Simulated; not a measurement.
Nudged elastic band run: C$_{3}$H$_{4}$F$_{2}$

The input (input.yaml):

```yaml
crystal:
  periodic: [false, false, false]
  atoms:
    - { symbol: C, position_ang: [-0.087454, -0.90794, -0.708667] }
    - { symbol: C, position_ang: [0.461835, 0.200591, 0.116103] }
    - { symbol: F, position_ang: [1.78537, 0.305858, 0.069846] }
    - { symbol: C, position_ang: [-0.191081, 1.06235, 0.863515] }
    - { symbol: F, position_ang: [-1.510626, 1.020864, 0.963371] }
    - { symbol: H, position_ang: [-1.170664, -0.943835, -0.630254] }
    - { symbol: H, position_ang: [0.32823, -1.860499, -0.37572] }
    - { symbol: H, position_ang: [0.192319, -0.767289, -1.754089] }
    - { symbol: H, position_ang: [0.28057, 1.843601, 1.438796] }
basis:
  gaussian: { orbitals: def2-SVP }
hamiltonian:
  xc: hf
neb:
  order_check: false
  images: 3
  f_tol: 0.03
  max_iterations: 60
  climbing: false
  final_atoms:
    - { symbol: C, position_ang: [-0.08734099, -0.9081008, -0.70869158] }
    - { symbol: C, position_ang: [0.46145265, 0.20045873, 0.11635726] }
    - { symbol: F, position_ang: [1.78478733, 0.30642946, 0.0695654] }
    - { symbol: C, position_ang: [-0.19131517, 1.06185929, 0.86429716] }
    - { symbol: F, position_ang: [-1.51088054, 1.02152695, 0.96298397] }
    - { symbol: H, position_ang: [0.19441699, -0.76824845, -1.75368258] }
    - { symbol: H, position_ang: [0.32673634, -1.86088079, -0.37444366] }
    - { symbol: H, position_ang: [-1.17063496, -0.94271491, -0.63212253] }
    - { symbol: H, position_ang: [0.28127735, 1.84337153, 1.43863755] }
  initial_path:
    images:
      - { positions_ang: [[-0.087454, -0.90794, -0.708667], [0.461835, 0.200591, 0.116103], [1.78537, 0.305858, 0.069846], [-0.191081, 1.06235, 0.863515], [-1.510626, 1.020864, 0.963371], [-1.170664, -0.943835, -0.630254], [0.32823, -1.860499, -0.37572], [0.192319, -0.767289, -1.754089], [0.28057, 1.843601, 1.438796]] }
      - { positions_ang: [[-0.06080601, -1.01858078, -0.68958742], [0.49016888, 0.13277737, 0.07725731], [1.81126706, 0.2474671, 0.04270846], [-0.14769256, 1.03116395, 0.77957888], [-1.51506927, 0.98822493, 0.85813994], [-1.17250001, -1.01096038, -0.62677848], [0.32365628, -1.94143976, -0.32062878], [0.10190583, -0.32411095, -1.49362833], [0.25756881, 1.84915952, 1.35583942]] }
      - { positions_ang: [[-0.03415802, -1.12922155, -0.67050783], [0.51850276, 0.06496374, 0.03841161], [1.83716413, 0.1890762, 0.01557092], [-0.10430413, 0.99997789, 0.69564276], [-1.51951255, 0.95558587, 0.75290888], [-1.17433603, -1.07808577, -0.62330296], [0.31908257, -2.02238053, -0.26553757], [0.01149266, 0.11906711, -1.23316766], [0.23456761, 1.85471804, 1.27288285]] }
      - { positions_ang: [[-0.0607495, -1.01866118, -0.68959971], [0.4899777, 0.13271124, 0.07738443], [1.81097573, 0.24775283, 0.04256816], [-0.14780965, 1.03091859, 0.77996996], [-1.51519654, 0.98855641, 0.85794643], [-0.48995952, -0.92316711, -1.18849277], [0.32290945, -1.94163066, -0.31999061], [-0.57957115, -0.4118239, -0.9326451], [0.25792248, 1.84904479, 1.3557602]] }
      - { positions_ang: [[-0.08734099, -0.9081008, -0.70869158], [0.46145265, 0.20045873, 0.11635726], [1.78478733, 0.30642946, 0.0695654], [-0.19131517, 1.06185929, 0.86429716], [-1.51088054, 1.02152695, 0.96298397], [0.19441699, -0.76824845, -1.75368258], [0.32673634, -1.86088079, -0.37444366], [-1.17063496, -0.94271491, -0.63212253], [0.28127735, 1.84337153, 1.43863755]] }
```

Command:

```bash
$ dft run input.yaml --threads 1 --pin off --max-ram 2048MiB --backend cpu --events-out ev --progress --plain --runs-dir out
```

Output, in part (warnings, iteration lines, the closing report on the highest movable image, with atoms numbered from 0):

```
NEB end point (image 0): max|allowed force component| = 1.674e-2 eV/Å (the criterion of neb.relax_end_points is 1.000e-2)
NEB end point (image 4): max|allowed force component| = 5.216e-3 eV/Å (the criterion of neb.relax_end_points is 1.000e-2)
NEB iter   1: max|band force component| = 5.349e1 eV/Å  barrier→ = 18.8178 eV  barrier← = 18.8179 eV  Δτ_max = 0.2000 Å  (174 SCF iters)
NEB iter   2: max|band force component| = 7.049e0 eV/Å  barrier→ = 6.5869 eV  barrier← = 6.5870 eV  Δτ_max = 0.2000 Å  (106 SCF iters)
NEB iter   3: max|band force component| = 3.872e0 eV/Å  barrier→ = 5.0930 eV  barrier← = 5.0930 eV  Δτ_max = 0.1981 Å  (100 SCF iters)
NEB iter   4: max|band force component| = 3.159e0 eV/Å  barrier→ = 4.1416 eV  barrier← = 4.1416 eV  Δτ_max = 0.2000 Å  (97 SCF iters)
NEB iter   5: max|band force component| = 2.971e0 eV/Å  barrier→ = 5.2432 eV  barrier← = 5.2432 eV  Δτ_max = 0.1253 Å  (98 SCF iters)
NEB iter   6: max|band force component| = 1.286e0 eV/Å  barrier→ = 5.0156 eV  barrier← = 5.0156 eV  Δτ_max = 0.1354 Å  (103 SCF iters)
NEB iter   7: max|band force component| = 9.475e-1 eV/Å  barrier→ = 4.2451 eV  barrier← = 4.2451 eV  Δτ_max = 0.1941 Å  (98 SCF iters)
NEB iter   8: max|band force component| = 1.786e0 eV/Å  barrier→ = 3.7992 eV  barrier← = 3.7992 eV  Δτ_max = 0.1022 Å  (101 SCF iters)
NEB iter   9: max|band force component| = 7.173e-1 eV/Å  barrier→ = 3.4972 eV  barrier← = 3.4972 eV  Δτ_max = 0.2000 Å  (99 SCF iters)
NEB iter  10: max|band force component| = 6.032e-1 eV/Å  barrier→ = 3.2521 eV  barrier← = 3.2522 eV  Δτ_max = 0.1978 Å  (98 SCF iters)
NEB iter  11: max|band force component| = 7.249e-1 eV/Å  barrier→ = 2.9611 eV  barrier← = 2.9611 eV  Δτ_max = 0.0994 Å  (99 SCF iters)
NEB iter  12: max|band force component| = 5.738e-1 eV/Å  barrier→ = 2.8483 eV  barrier← = 2.8483 eV  Δτ_max = 0.1001 Å  (100 SCF iters)
NEB iter  13: max|band force component| = 6.653e-1 eV/Å  barrier→ = 2.7647 eV  barrier← = 2.7647 eV  Δτ_max = 0.0981 Å  (99 SCF iters)
NEB iter  14: max|band force component| = 5.721e-1 eV/Å  barrier→ = 2.3320 eV  barrier← = 2.3320 eV  Δτ_max = 0.0991 Å  (100 SCF iters)
NEB iter  15: max|band force component| = 6.997e-1 eV/Å  barrier→ = 1.9584 eV  barrier← = 1.9584 eV  Δτ_max = 0.0501 Å  (97 SCF iters)
NEB iter  16: max|band force component| = 5.546e-1 eV/Å  barrier→ = 1.8946 eV  barrier← = 1.8947 eV  Δτ_max = 0.0500 Å  (100 SCF iters)
NEB iter  17: max|band force component| = 2.633e-1 eV/Å  barrier→ = 1.8807 eV  barrier← = 1.8807 eV  Δτ_max = 0.0435 Å  (100 SCF iters)
NEB iter  18: max|band force component| = 2.636e-1 eV/Å  barrier→ = 1.8185 eV  barrier← = 1.8185 eV  Δτ_max = 0.0218 Å  (100 SCF iters)
NEB iter  19: max|band force component| = 1.633e-1 eV/Å  barrier→ = 1.8682 eV  barrier← = 1.8682 eV  Δτ_max = 0.0218 Å  (93 SCF iters)
NEB iter  20: max|band force component| = 9.450e-2 eV/Å  barrier→ = 1.9242 eV  barrier← = 1.9242 eV  Δτ_max = 0.0164 Å  (101 SCF iters)
NEB iter  21: max|band force component| = 1.031e-1 eV/Å  barrier→ = 1.8992 eV  barrier← = 1.8992 eV  Δτ_max = 0.0210 Å  (102 SCF iters)
NEB iter  22: max|band force component| = 3.640e-2 eV/Å  barrier→ = 1.9331 eV  barrier← = 1.9332 eV  Δτ_max = 0.0218 Å  (95 SCF iters)
NEB iter  23: max|band force component| = 5.554e-2 eV/Å  barrier→ = 1.9767 eV  barrier← = 1.9767 eV  Δτ_max = 0.0057 Å  (94 SCF iters)
NEB iter  24: max|band force component| = 1.640e-2 eV/Å  barrier→ = 1.9990 eV  barrier← = 1.9990 eV  Δτ_max = 0.0000 Å  (182 SCF iters)
Total energy: -8556.68117761 eV, -314.4522333504 hartree
Atom 0 at    -0.093368    -0.910547    -0.637085 Å, force     0.020852    -0.202900     0.157393 eV/Å
Atom 1 at     0.488844     0.187029     0.166191 Å, force     0.070920     0.539274    -0.635486 eV/Å
Atom 2 at     1.756309    -0.040027     0.500183 Å, force    -0.060198     0.202163    -0.268484 eV/Å
Atom 3 at    -0.117767     1.189635     0.755402 Å, force    -0.008458     0.203397    -0.137578 eV/Å
Atom 4 at    -1.398341     1.421019     0.514416 Å, force    -0.051992     0.048552    -0.025057 eV/Å
Atom 5 at    -0.557849    -1.107532    -1.559967 Å, force    -0.385357     3.144199    -3.240682 eV/Å
Atom 6 at     0.725664    -1.533653    -0.955553 Å, force     0.181170    -1.881757     1.946546 eV/Å
Atom 7 at    -1.073238    -1.121194    -0.243601 Å, force     0.284946    -2.063884     2.127193 eV/Å
Atom 8 at     0.358246     1.868970     1.442914 Å, force    -0.051884     0.010957     0.076156 eV/Å
Dipole moment:    -0.055049    -0.129034    -0.134633 e Å
```

The run converged. Neighbouring images differ by up to 2.0 eV, so the band resolves the path poorly. No image climbed, so the highest image needn't sit at the top of the path. A band with more images between the same ends climbed to 5.42 eV, so this one has probably stepped over the top. So few images can step over the top or miss a turn of the path.

Final band:

```tsv
image	path coordinate (Å)	energy (kcal/mol)
0	0.00	0.0
1	1.46	2.0
2	2.92	44.8
3	4.38	46.1
4	5.83	0.0
```

Run time: 100 s on 1 thread of Intel(R) Xeon(R) Platinum 8488C (Sapphire Rapids), with other jobs on the host, peak memory 0.2 GiB.
